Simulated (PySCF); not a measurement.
Gas-phase reaction: 2 (CH3)2SiF2 + 2 C4H10 (n-butane) + 2 (CH3)2Si ⇌ 4 (CH3)3SiF + C4H8 (isobutene)

Method: PySCF energies plus ideal-gas RRHO corrections (1 bar). † marks an energy on the PBE0/def2-TZVP geometry and frequencies; other levels use their own. MP2 and CCSD(T) freeze the core. 6-31G* has spherical d functions here. All species are closed-shell singlets. (CH3)2Si: computed as isolated molecules; such fragments, hydroxides, amides, oligomers or adducts are transient or little studied in the gas. MP2 isn't extrapolated to the basis-set limit. CCSD(T) isn't extrapolated to the basis-set limit.

| level | ΔH°(298 K), kJ |
|---|---|
| CCSD(T)/def2-SVP† | -414 |
| HF/6-31G* | … |
| MP2/def2-SVP† | -450 |
| PBE/def2-SVP | … |
| PBE0/def2-SVP† | … |
| PBE0/def2-TZVP | -469 |

**Question.** Complete the blanks.

**Answer.** 
- HF/6-31G*, ΔH°(298 K), kJ: -421
- PBE/def2-SVP, ΔH°(298 K), kJ: -440
- PBE0/def2-SVP†, ΔH°(298 K), kJ: -453
